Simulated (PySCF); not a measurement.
# One shape, several levels: doublet C4H5NS+

Wanted: a comparison of 6 runs (U-revPBE/cc-pVDZ, U-wB97M-V/cc-pVDZ, UCAM-B3LYP/cc-pVDZ, UM06-2X/cc-pVDZ, UM06-L/cc-pVDZ, UPBE0/cc-pVDZ) of doublet C4H5NS+. Input form: a Python script.

The calculation is run with PySCF 2.14.0.

## 1. The molecule

C4H5NS+: 11 atoms, total charge +1, spin state doublet. As SMILES of the parent species, `Cc1cncs1`. The shape is that of a GFN2-xTB optimisation. That shape belongs to the parent species and isn't relaxed for this state.

Bond lengths: C1–C2 1.484 Å, C2–C3 1.361 Å, C3–N4 1.354 Å, N4–C5 1.279 Å, C2–S6 1.737 Å, C5–S6 1.739 Å, C1–H7 1.087 Å, C1–H8 1.090 Å, C1–H9 1.090 Å, C3–H10 1.075 Å, C5–H11 1.071 Å. Some angles: C1–C2–C3 129.0°, C1–C2–S6 121.9°, C3–C2–S6 109.1°, C2–C3–N4 115.9°, C3–N4–C5 111.6°, N4–C5–S6 115.0°, C2–S6–C5 88.3°, C2–C1–H7 109.8°, C2–C1–H8 110.6°, C2–C1–H9 110.6°.

## 2. The energy at U-revPBE/cc-pVDZ (run 1)

File start.xyz:

```xyz
11

C     -0.176370    -0.411530     1.713900
C     -0.096960    -0.047860     0.277040
C      0.972610    -0.105410    -0.563340
N      0.746620     0.293800    -1.837130
C     -0.466460     0.659830    -2.008170
S     -1.474900     0.548720    -0.596050
H      0.790230    -0.772500     2.057100
H     -0.921010    -1.191550     1.871780
H     -0.464520     0.451840     2.312950
H      1.957790    -0.438230    -0.291070
H     -0.867030     1.012890    -2.937000
```

File run.py:

```python
from pyscf import gto, dft

molecule = gto.M(
    atom='start.xyz',
    spin=1,
    max_memory=1860,
    verbose=3,
    basis='cc-pvdz',
    charge=1,
)

mf = dft.UKS(molecule)
mf.xc = 'revpbe'
mf.grids.level = 5
mf.conv_tol = 1e-10
mf.kernel()
if not mf.converged:
    mf = mf.newton().run(mf.mo_coeff, mf.mo_occ)

etot = mf.e_tot
print('Final energy', etot)
```

Command:

```console
$ OMP_NUM_THREADS=1 python run.py
```

What it wrote:

```text
converged SCF energy = -607.932757615128  <S^2> = 0.75767605  2S+1 = 2.0076614
Final energy -607.932757615128
```

Wall time 61 s (1 thread of Intel Xeon Platinum 8488C (Sapphire Rapids), shared host); peak memory 0.64 GiB.

## 3. The energy at U-wB97M-V/cc-pVDZ (run 2)

File run.py:

```python
from pyscf import gto, dft

mol = gto.M(
    atom=[
    ('C', (-0.176370, -0.411530, 1.713900)),
    ('C', (-0.096960, -0.047860, 0.277040)),
    ('C', (0.972610, -0.105410, -0.563340)),
    ('N', (0.746620, 0.293800, -1.837130)),
    ('C', (-0.466460, 0.659830, -2.008170)),
    ('S', (-1.474900, 0.548720, -0.596050)),
    ('H', (0.790230, -0.772500, 2.057100)),
    ('H', (-0.921010, -1.191550, 1.871780)),
    ('H', (-0.464520, 0.451840, 2.312950)),
    ('H', (1.957790, -0.438230, -0.291070)),
    ('H', (-0.867030, 1.012890, -2.937000)),
],
    spin=1,
    charge=1,
    max_memory=1860,
    verbose=3,
    basis='cc-pvdz',
)

mf = dft.UKS(mol)
mf.xc = 'wb97m-v'
mf.conv_tol = 1e-10
mf.grids.level = 5
mf.nlcgrids.level = 1
mf.kernel()
if not mf.converged:
    mf = mf.newton().run(mf.mo_coeff, mf.mo_occ)

e_final = mf.e_tot
print('Final energy', e_final)
```

Command:

```console
$ OMP_NUM_THREADS=1 python run.py
```

What it wrote:

```text
converged SCF energy = -607.945875194992  <S^2> = 0.76121084  2S+1 = 2.0111796
Final energy -607.9458751949925
```

Run time: 6 min. Hardware: 1 thread of Intel Xeon Platinum 8488C (Sapphire Rapids), shared host; peak memory 0.67 GiB.

Run 3 isn't shown in full; the table further down has it.

## 4. The energy at UM06-2X/cc-pVDZ (run 4)

File run.py:

```python
from pyscf import gto, dft

mol = gto.M(
    atom='''
C     -0.333291    -0.777679     3.238802
C     -0.183228    -0.090442     0.523530
C      1.837967    -0.199196    -1.064558
N      1.410907     0.555202    -3.471673
C     -0.881482     1.246898    -3.794891
S     -2.787157     1.036931    -1.126371
H      1.493318    -1.459813     3.887356
H     -1.740457    -2.251703     3.537152
H     -0.877816     0.853854     4.370842
H      3.699687    -0.828135    -0.550043
H     -1.638449     1.914085    -5.550126
''',
    max_memory=1860,
    spin=1,
    verbose=3,
    basis='cc-pvdz',
    unit='bohr',
    charge=1,
)

myscf = dft.UKS(mol, xc='m06-2x')
myscf.grids.level = 5
myscf.conv_tol = 1e-10
myscf.kernel()
if not myscf.converged:
    myscf = myscf.newton().run(myscf.mo_coeff, myscf.mo_occ)

e_final = myscf.e_tot
print('E = %.10f Eh' % e_final)
```

Command:

```console
$ OMP_NUM_THREADS=1 python run.py
```

What it wrote:

```text
WARN: HOMO -0.250900278457404 >= LUMO -0.250900278457403

converged SCF energy = -607.940998829995  <S^2> = 0.76203457  2S+1 = 2.0119986
E = -607.9409988300 Eh
```

Wall time 2.1 min (1 thread of Intel Xeon Platinum 8488C (Sapphire Rapids), shared host); peak memory 0.67 GiB.

Run 5 isn't shown in full; the table further down has it.

## 5. The energy at UPBE0/cc-pVDZ (run 6)

File job.py:

```python
from pyscf import gto, dft

mol = gto.Mole()
mol.atom = '''
C     -0.333291    -0.777679     3.238802
C     -0.183228    -0.090442     0.523530
C      1.837967    -0.199196    -1.064558
N      1.410907     0.555202    -3.471673
C     -0.881482     1.246898    -3.794891
S     -2.787157     1.036931    -1.126371
H      1.493318    -1.459813     3.887356
H     -1.740457    -2.251703     3.537152
H     -0.877816     0.853854     4.370842
H      3.699687    -0.828135    -0.550043
H     -1.638449     1.914085    -5.550126
'''
mol.unit = 'bohr'
mol.charge = 1
mol.spin = 1
mol.max_memory = 1860
mol.verbose = 3
mol.basis = 'cc-pvdz'
mol.build()

calc0 = dft.UKS(mol)
calc0.xc = 'pbe0'
calc0.conv_tol = 1e-10
calc0.grids.level = 5
calc0.kernel()
if not calc0.converged:
    calc0 = calc0.newton().run(calc0.mo_coeff, calc0.mo_occ)

energy = calc0.e_tot
print(f'total energy: {energy:.8f} hartree')
```

Command:

```console
$ OMP_NUM_THREADS=1 python job.py
```

What it wrote:

```text
converged SCF energy = -607.671675567883  <S^2> = 0.76479374  2S+1 = 2.0147394
total energy: -607.67167557 hartree
```

It took 66 s on 1 thread of Intel Xeon Platinum 8488C (Sapphire Rapids), shared host; peak memory 0.64 GiB.

## 6. The series

| run | level | nlc grid | energy (Eh) | HOMO energy (eV) | LUMO energy (eV) | ⟨S²⟩ | wall time |
| --- | --- | --- | --- | --- | --- | --- | --- |
| 1 | U-revPBE/cc-pVDZ | – | -607.932758 | -12.08 | -11.81 | 0.758 | 61 s |
| 2 | U-wB97M-V/cc-pVDZ | 1 | -607.945875 | -16.00 | -8.87 | 0.761 | 6 min |
| 3 | UCAM-B3LYP/cc-pVDZ | – | -607.940060 | -15.05 | -9.79 | 0.765 | 1.7 min |
| 4 | UM06-2X/cc-pVDZ | – | -607.940999 | -15.05 | -10.09 | 0.762 | 2.1 min |
| 5 | UM06-L/cc-pVDZ | – | -608.031163 | -12.55 | -11.83 | 0.762 | 2.5 min |
| 6 | UPBE0/cc-pVDZ | – | -607.671676 | -13.70 | -10.95 | 0.765 | 66 s |

## 7. Results

| quantity | value |
| --- | --- |
| run 6: total energy | -607.67168 Eh |
| run 6: HOMO energy (highest over α and β) | -13.70 eV |
| run 6: LUMO energy (lowest over α and β) | -10.95 eV |
| run 6: ⟨S²⟩ | 0.765 |

Totals of different functionals can't be ranked against each other. All runs together took 14 min, the longest 6 min.
